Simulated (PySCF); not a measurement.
Species: C2H3N3.
Numbering: `[cH:1]1[cH:2][nH:3][n:4][n:5]1` (hydrogens: H6 on C1; H7 on C2; H8 on N3)

Geometry (PBE0-D3(BJ)/def2-SVP, Å), atoms numbered from 1 in this order:
```
atom  x, y, z in Å
C1    -0.888    0.315    0.523
C2     0.187    0.700   -0.246
N3     0.835   -0.465   -0.470
N4     0.219   -1.492    0.109
N5    -0.823   -1.027    0.710
H6    -1.690    0.917    0.944
H7     0.529    1.656   -0.631
H8     1.684   -0.627   -0.999
```

All values: wB97X-D/def2-SVPD (PySCF, non-relativistic), on one gas-phase PBE0-D3(BJ)/def2-SVP geometry that isn't relaxed in the solvent. The solvent is an IEF-PCM continuum (van der Waals radii × 1.2), and excitations are vertical TDDFT with non-equilibrium linear response and a frozen core. Specific hydrogen bonds and non-electrostatic terms are outside this model.

Gas-phase singlets (H = HOMO, L = LUMO):

| state | E (eV) | λ (nm) | f | leading configuration |
| --- | --- | --- | --- | --- |
| S1 | 5.847 | 212 | 0.007 | H-1→L 95% |
| S2 | 6.875 | 180 | 0.112 | H→L 86% |
| S3 | 7.277 | 170 | 0.002 | H-1→L+2 91% |
| S4 | 7.553 | 164 | 0.001 | H-3→L 92% |
| S5 | 7.582 | 164 | 0.017 | H-2→L 53% |

Task: Give the list for chloroform (ε = 4.711), n² = 2.09.

Result: 
| state | E (eV) | λ (nm) | f | leading configuration | change by rank (eV) |
| --- | --- | --- | --- | --- | --- |
| S1 | 6.045 | 205 | 0.010 | H-1→L 96% | +0.198 |
| S2 | 6.763 | 183 | 0.164 | H→L 91% | -0.112 |
| S3 | 7.553 | 164 | 0.002 | H-1→L+2 80% | +0.276 |
| S4 | 7.602 | 163 | 0.011 | H-2→L 53% | +0.049 |
| S5 | 7.712 | 161 | 0.002 | H-3→L 82% | +0.130 |

Task: The ground-state energy changes by -0.335 eV from gas to chloroform. By how much does the total energy of gas-phase S1 change?

Result: E(S1) = E(S0) + excitation energy, so it changes by -0.335 + 0.198 = -0.137 eV: it is lowered less than the ground state, which is what a blue shift means. This is the vertical state, with the slow part of the continuum still set for S0.

Task: How do the frontier levels move from gas to chloroform?

Result: 
```tsv
orbital	gas (eV)	solvent (eV)	change (eV)
LUMO+2	2.92	2.94	+0.02
LUMO+1	2.26	2.71	+0.45
LUMO	1.60	1.62	+0.02
HOMO	-9.67	-9.64	+0.03
HOMO-1	-9.73	-9.98	-0.25
HOMO-2	-10.83	-10.85	-0.02
HOMO-3	-11.68	-11.85	-0.17
```

The HOMO–LUMO gap goes from 11.27 to 11.26 eV. Rows go by rank; for LUMO+1 the atom shares or the degeneracy differ between the runs, so the row needn't follow one orbital.

wB97X-D is run here without its empirical dispersion term; that term would change no orbital, density or response property at a fixed geometry.

Timing: of two timed runs behind this (TDDFT wB97X-D/def2-SVPD; inputs of 8 atoms), the shorter needed 7.4 s of wall time and the longer 37 s, on one thread of Arm Neoverse V2. The hosts were shared with other jobs, which can slow a run.
